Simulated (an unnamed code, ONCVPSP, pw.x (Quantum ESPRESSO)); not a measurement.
pw.x on fcc Ra: one setting changed

Potential: optimised norm-conserving Vanderbilt (ONCV), ONCVPSP 4.0.1.1 (patched build), PBE; core [Xe] 4f14 5d10, reference 6s2 6p6 7s2; waves: 6s+7s: rc 2.70 bohr, ncon 3, nbas 6, qcut 3.4 1/bohr, 2 projectors; 6p: rc 3.60 bohr, ncon 3, nbas 6, qcut 4 1/bohr, 2 projectors, debl 0.4 Ha; d scattering state at 0.24 Ha: rc 2.95 bohr, ncon 4, nbas 7, qcut 3 1/bohr, 2 projectors, debl 1.5 Ha; local part: polynomial inside 2.15 bohr (lpopt 5, dvloc0 6 Ha); core correction: none. In the p channel the program set the typed energies aside and used -0.609, 0.250 Ha. In the d channel the program set the typed energies aside and used 0.050, 1.550 Ha.

The reference run (k-mesh 9³, cutoffs 35/140 Ry, Fermi–Dirac 0.01 Ry, mixing_beta 0.4, conv_thr 1e-9, no spin) gives 0.45 GPa at 68.232 Å³/atom, where all-electron LAPW gives 0.38 GPa. This run, with its own iteration cap, changes ecutrho/ecutwfc to 1, a wrong or extreme entry chosen on purpose.

```
&control
  calculation='scf', prefix='x', pseudo_dir='./', outdir='./tmp', tstress=.true., disk_io='none'
/
&system
  ibrav=0, nat=1, ntyp=1, ecutwfc=35, ecutrho=35, nbnd=12,
  occupations='smearing', smearing='fd', degauss=0.01
/
&electrons
  conv_thr=1e-09, mixing_beta=0.4, electron_maxstep=70
/
ATOMIC_SPECIES
Ra 1.0 Ra.UPF
CELL_PARAMETERS angstrom
  0.00000000 3.24329188 3.24329188
  3.24329188 0.00000000 3.24329188
  3.24329188 3.24329188 0.00000000
ATOMIC_POSITIONS crystal
Ra 0.0000 0.0000 0.0000
K_POINTS automatic
9 9 9 0 0 0
```

```bash
pw.x < Ra.scf.in > Ra.scf.out
```

Problem. How does the run end?

Solution. It stops with "set_cutoff: ecutrho <= ecutwfc?!?".

```
Error in routine set_cutoff (1):
     ecutrho <= ecutwfc?!?
```

The run took about 0.1 s on one core of a shared host (Neoverse-N1, 64 threads, 124 GiB, load 60).

Quantum ESPRESSO was version 7.5.
